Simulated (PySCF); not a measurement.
CH₅N, triplet, at the geometry of the source list (a higher spin typed on purpose: for a closed-shell molecule this is an excited state). Base run: DF-WB97X/aug-cc-pVDZ (PySCF).

The PySCF input:
```python
from pyscf import gto, scf, dft

mol = gto.Mole()
mol.atom = '''
    C    -0.56500000    0.09650000   -0.01810000
    N     0.84900000   -0.09110000   -0.30040000
    H    -1.13450000   -0.61880000   -0.61070000
    H    -0.84960000    1.10190000   -0.32720000
    H    -0.83900000   -0.03220000    1.03900000
    H     1.13770000   -1.02450000   -0.02250000
    H     1.40140000    0.56820000    0.23990000
'''
mol.basis = 'aug-cc-pvdz'
mol.spin = 2
mol.verbose = 4
mol.build()

mf = dft.UKS(mol)
mf.xc = 'wb97x'
mf = mf.density_fit(auxbasis='def2-universal-jkfit')
mf.kernel()
```

The base run was repeated with changes; each row names its change, and settings that it needs were set with it.

```
change                                ΔE vs base (µEh)  grid points  electrons on the grid
------------------------------------  ----------------  -----------  ---------------------
base                                               0.0        77064               17.99997
grids.radi_method = gauss_chebyshev               -0.6        75696               17.99997
grids.level = 1                                   -184        22664               18.00015
grids.prune = dft.gen_grid.sg1_prune              -4.6        34224               18.00015
grids.radi_method = mura_knowles                   0.8        74256               17.99997
grids.radi_method = delley                         1.5        84152               17.99997
grids.level = 7                                   -5.3       422256               18.00000
grids.becke_scheme = stratmann                    -0.4        77064               17.99997
grids.atom_grid = (150, 974)                      -5.3       570304               18.00000
grids.atom_grid = (99, 590)                       -5.2       228032               18.00000
small_rho_cutoff = 0                               0.0        77064               17.99997
```

Open shells are given as the SCF converged; they aren't shown to be the lowest states, and a large step between rows can be another state.
